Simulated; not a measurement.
The gradient vanishes at this geometry of SiH3 (point group C3v).

```xyz
4

Si     0.0000     0.0000     0.3321
H      1.4167     0.0000    -0.1107
H     -0.7084     1.2269    -0.1107
H     -0.7084    -1.2269    -0.1107
```
Charge 0, spin multiplicity 2.

Q: A frequency calculation with r2SCAN/def2-TZVP, unrestricted as run follows. What does it show?

A: Minimum. Harmonic wavenumbers (cm⁻¹): 714, 930, 930, 2202, 2241, 2241. At this point <S²> = 0.76.
